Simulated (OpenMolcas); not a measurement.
**A workflow on C2H4O (acetaldehyde)**

Aim: a single-point energy (singlet C2H4O, HF/ANO-RCC-VDZ), then the energy (singlet C2H4O, CASSCF(6,6)/ANO-RCC-VDZ), then a single-point energy (singlet C2H4O, CASPT2(6,6)/ANO-RCC-VDZ), then a single-point energy (singlet C2H4O, CASPT2(6,6)/ANO-RCC-VDZ) of C2H4O. 

The calculation is run with OpenMolcas 26.06.

## (1) The system as given

The species is C2H4O (7 atoms), meant as a singlet with charge 0. SMILES: `CC=O`. Geometry: relaxed at PBE0-D4/def2-TZVP.

Bond lengths: C1–C2 1.494 Å, C2–O3 1.200 Å, C1–H4 1.095 Å, C1–H5 1.089 Å, C1–H6 1.095 Å, C2–H7 1.113 Å. Angles: C1–C2–O3 124.8°, C1–C2–H7 115.0°, O3–C2–H7 120.2°, C2–C1–H4 109.4°, C2–C1–H5 110.9°, C2–C1–H6 109.4°, H4–C1–H5 110.2°, H4–C1–H6 106.5°, H5–C1–H6 110.2°.

## (2) The energy at HF/ANO-RCC-VDZ (DKH2) (run 1)

File input.xyz:

```xyz
7

C     -0.499870     0.318980    -0.256180
C      0.667960    -0.423170     0.307880
O      1.559240    -0.892950    -0.343730
H     -1.426940    -0.181110     0.041630
H     -0.436060     0.378160    -1.341720
H     -0.535360     1.324010     0.176110
H      0.671030    -0.523920     1.416030
```

File step1.input:

```
* C2H4O Hartree-Fock
>>> EXPORT MOLCAS_PRINT=2

&GATEWAY
 Coord = input.xyz
 Basis = ANO-RCC-VDZ
 Group = NoSym

&SEWARD

&SCF
 PrOrbitals = 1 1
```

On the command line:

```bash
$ export MOLCAS_MEM=1860
$ pymolcas step1.input > step1.log
```

Log:

```text
--- Start Module: gateway ---
[...]
--- Stop Module: gateway /rc=_RC_ALL_IS_WELL_ ---
--- Start Module: seward ---
[...]
      Basis functions           35
--- Stop Module: seward /rc=_RC_ALL_IS_WELL_ ---
[...]
--- Start Module: scf ---
[...]
       Convergence after  11 Iterations
[...]
::    Total SCF energy                               -152.9632910750
[...]
      Total spin, S                                     0.0000000000
[...]
      Total electronic charge=   24.000000
      Total            charge=   -0.000000
[...]
      Dipole Moment (debye):
      Origin of the operator (angstrom)=    0.5728   -0.3300   -0.1041
                   X= -2.8309E+00               Y=  1.5432E+00               Z=  1.4971E+00           Total=  3.5549E+00
      Quadrupole Moment (debye*angstrom):
[...]
--- Stop Module: scf /rc=_RC_ALL_IS_WELL_ ---
[...]
```

Run time: 2.3 s. Hardware: 1 thread of Arm Neoverse V1, shared host; peak memory 0.41 GiB.

## (3) A single-point energy at CASSCF(6,6)/ANO-RCC-VDZ (DKH2) (run 2)

input.xyz is that of step 2.

File step2.input:

```
* C2H4O CASSCF
>>> EXPORT MOLCAS_PRINT=2

&GATEWAY
 Coord = input.xyz
 Basis = ANO-RCC-VDZ
 Group = NoSym

&SEWARD

&RASSCF
 FileOrb = $CurrDir/step1.ScfOrb
 Spin = 1
 Nactel = 6 0 0
 Inactive = 9
 Ras2 = 6
 OrbListing = Nothing
 OrbAppear = Compact
```

On the command line:

```bash
$ export MOLCAS_MEM=1860
$ pymolcas step2.input > step2.log
```

Log:

```text
--- Start Module: gateway ---
[...]
--- Stop Module: gateway /rc=_RC_ALL_IS_WELL_ ---
--- Start Module: seward ---
[...]
      Basis functions           35
--- Stop Module: seward /rc=_RC_ALL_IS_WELL_ ---
[...]
--- Start Module: rasscf ---
[...]
      Number of active orbitals                  6
[...]
      Spin quantum number                      0.0
[...]
      Active orbitals                            6
[...]
      Number of CSFs                           175
[...]
      Number of root(s) required                 1
[...]
 ###    WARNING: Large orbital rotation.                                     ###
 ###############################################################################
      Molecular orbital  13 of symmetry 1 MO space 2  weight is    0.080183
[...]
 ###    WARNING: Large orbital rotation.                                     ###
 ###############################################################################
      Molecular orbital  23 of symmetry 1 MO space 3  weight is    0.375177
[...]
      Convergence after 28 iterations
[...]
      printout of CI-coefficients larger than  0.05 for root  1
      energy=    -153.059852
      conf/sym  111111     Coeff  Weight
             1  222000  -0.97067 0.94220
            18  2udud0   0.06235 0.00389
            26  u2du0d  -0.06944 0.00482
            31  202020   0.17209 0.02961
            46  022002   0.05221 0.00273
            53  uu2dd0   0.05331 0.00284
      Natural orbitals and occupation numbers for root  1
      sym 1:   1.976291   1.925388   1.980649   0.023704   0.074962   0.019007
      ************************************************************************************************************************
      *                                                    Final results                                                     *
[...]
::    RASSCF root number  1 Total energy:   -153.05985228
[...]
      Total electronic charge=   24.000000
      Total            charge=   -0.000000
[...]
      Dipole Moment (debye):
      Origin of the operator (angstrom)=    0.5728   -0.3300   -0.1041
                   X= -2.3457E+00               Y=  1.2752E+00               Z=  1.2804E+00           Total=  2.9610E+00
      Quadrupole Moment (debye*angstrom):
[...]
--- Stop Module: rasscf /rc=_RC_ALL_IS_WELL_ ---
[...]
```

Run time: 3.6 s. Hardware: 1 thread of Arm Neoverse V1, shared host; peak memory 0.41 GiB.

## (4) A single-point energy at CASPT2(6,6)/ANO-RCC-VDZ (DKH2, ipea shift 0.25 Eh, pt2 variant SS) (run 3)

input.xyz is that of step 3.

File step3.inp:

```
>>> EXPORT MOLCAS_PRINT=2

&GATEWAY
  Coord=input.xyz
  Basis=ANO-RCC-VDZ
  Group=NoSym

&SEWARD

&RASSCF
  FileOrb=$CurrDir/step2.RasOrb
  Spin=1
  Nactel=6 0 0
  Inactive=9
  Ras2=6
  OrbListing=Nothing
  OrbAppear=Compact

&CASPT2
  Imaginary=0.2
```

On the command line:

```bash
$ export MOLCAS_MEM=1860
$ pymolcas step3.inp > step3.log
```

Log:

```text
--- Start Module: gateway ---
[...]
--- Stop Module: gateway /rc=_RC_ALL_IS_WELL_ ---
[...]
      Basis functions           35
[...]
--- Start Module: rasscf ---
[...]
      Number of active orbitals                  6
[...]
      Spin quantum number                      0.0
[...]
      Active orbitals                            6
[...]
      Number of CSFs                           175
[...]
      Number of root(s) required                 1
[...]
      Convergence after  4 iterations
[...]
      printout of CI-coefficients larger than  0.05 for root  1
      energy=    -153.059852
      conf/sym  111111     Coeff  Weight
             1  222000  -0.97067 0.94220
            18  2udud0   0.06235 0.00389
            26  u2du0d  -0.06944 0.00482
            31  202020   0.17209 0.02961
            46  022002   0.05221 0.00273
            53  uu2dd0   0.05331 0.00284
      Natural orbitals and occupation numbers for root  1
      sym 1:   1.976291   1.925387   1.980649   0.023704   0.074962   0.019007
      ************************************************************************************************************************
      *                                                    Final results                                                     *
[...]
::    RASSCF root number  1 Total energy:   -153.05985228
[...]
      Total electronic charge=   24.000000
      Total            charge=   -0.000000
[...]
      Dipole Moment (debye):
      Origin of the operator (angstrom)=    0.5728   -0.3300   -0.1041
                   X= -2.3457E+00               Y=  1.2752E+00               Z=  1.2804E+00           Total=  2.9610E+00
      Quadrupole Moment (debye*angstrom):
[...]
--- Stop Module: rasscf /rc=_RC_ALL_IS_WELL_ ---
--- Start Module: caspt2 ---
[...]
      E2 (Variational):          -0.2021028433
      Total energy:            -153.2619551277
[...]
      Reference weight:           0.93084
[...]
::    CASPT2 Root  1     Total energy:   -153.26195513
[...]
--- Stop Module: caspt2 /rc=_RC_ALL_IS_WELL_ ---
[...]
```

It took 2.7 s on 1 thread of Arm Neoverse V1, shared host; peak memory 0.41 GiB.

## (5) The distorted shape: the energy at CASPT2(6,6)/ANO-RCC-VDZ (DKH2, ipea shift 0.25 Eh, pt2 variant SS) (run 4)

File step4.inp:

```
&GATEWAY
  Coord
  7
  angstrom
  C       -1.667703       1.061132      -0.820241
  C        0.667960      -0.423170       0.307880
  O        1.559240      -0.892950      -0.343730
  H       -2.594773       0.561042      -0.522431
  H       -1.603893       1.120312      -1.905781
  H       -1.703193       2.066162      -0.387951
  H        0.671030      -0.523920       1.416030
  Basis
  ANO-RCC-VDZ
  Group
  NoSym

&SEWARD

&RASSCF
  FileOrb
  $CurrDir/step2.RasOrb
  Spin
  1
  Nactel
  6 0 0
  Inactive
  9
  Ras2
  6
  OrbListing
  Nothing
  OrbAppear
  Compact

&CASPT2
  Imaginary
  0.2
```

On the command line:

```bash
$ export MOLCAS_MEM=1860
$ pymolcas step4.inp > step4.log
```

Log:

```text
--- Start Module: gateway ---
[...]
--- Stop Module: gateway /rc=_RC_ALL_IS_WELL_ ---
[...]
      Basis functions           35
[...]
--- Start Module: rasscf ---
[...]
      Number of active orbitals                  6
[...]
      Spin quantum number                      0.0
[...]
      Active orbitals                            6
[...]
      Number of CSFs                           175
[...]
      Number of root(s) required                 1
[...]
      Convergence after 34 iterations
[...]
      printout of CI-coefficients larger than  0.05 for root  1
      energy=    -152.847979
      conf/sym  111111     Coeff  Weight
             1  222000  -0.97013 0.94116
            18  2udud0   0.06526 0.00426
            26  u2du0d  -0.06050 0.00366
            31  202020   0.17012 0.02894
            53  uu2dd0   0.06271 0.00393
      Natural orbitals and occupation numbers for root  1
      sym 1:   1.974232   1.925043   1.980810   0.024512   0.075922   0.019481
      ************************************************************************************************************************
      *                                                    Final results                                                     *
[...]
::    RASSCF root number  1 Total energy:   -152.84797944
[...]
      Total electronic charge=   24.000000
      Total            charge=   -0.000000
[...]
      Dipole Moment (debye):
      Origin of the operator (angstrom)=    0.1742   -0.0767   -0.2966
                   X= -1.5223E+00               Y=  7.5492E-01               Z=  1.6451E+00           Total=  2.3651E+00
      Quadrupole Moment (debye*angstrom):
[...]
--- Stop Module: rasscf /rc=_RC_ALL_IS_WELL_ ---
[...]
--- Start Module: caspt2 ---
[...]
      E2 (Variational):          -0.2532163334
      Total energy:            -153.1011957691
[...]
      Reference weight:           0.87164
[...]
::    CASPT2 Root  1     Total energy:   -153.10119577
[...]
--- Stop Module: caspt2 /rc=_RC_ALL_IS_WELL_ ---
[...]
```

It took 4.2 s on 1 thread of Arm Neoverse V1, shared host; peak memory 0.41 GiB.

## (6) The series

```csv
run,level,active rule,inactive,partner,energy (Eh),dipole moment (D) of the reference,wall time
1,HF/ANO-RCC-VDZ (DKH2),–,–,base,-152.963291,3.55,2.3 s
2,"CASSCF(6,6)/ANO-RCC-VDZ (DKH2)",frontier window,9,base,-153.059852,2.96,3.6 s
3,"CASPT2(6,6)/ANO-RCC-VDZ (DKH2, ipea shift 0.25 Eh, pt2 variant SS)",frontier window,9,base,-153.261955,2.96,2.7 s
4,"CASPT2(6,6)/ANO-RCC-VDZ (DKH2, ipea shift 0.25 Eh, pt2 variant SS)",frontier window,9,C1–C2 2.99 Å,–,–,4.2 s
```

## (7) Summary of results

| quantity | value |
| --- | --- |
| run 3, CASPT2(6,6)/ANO-RCC-VDZ: total energy | -153.26196 Eh |
| run 3, CASPT2(6,6)/ANO-RCC-VDZ: dipole moment (CASSCF density) | 2.96 D |

Below the HF energy at the same shape and in the same basis (ANO-RCC-VDZ): CASSCF(6,6) -96.6 mEh; CASPT2(6,6) -298.7 mEh. Active-space methods hold only the correlation inside their space unless a perturbation or CI step follows. All runs together took 13 s, the longest 4.2 s. 1 of the 4 runs ended normally but are set aside, since settings or state are in doubt.
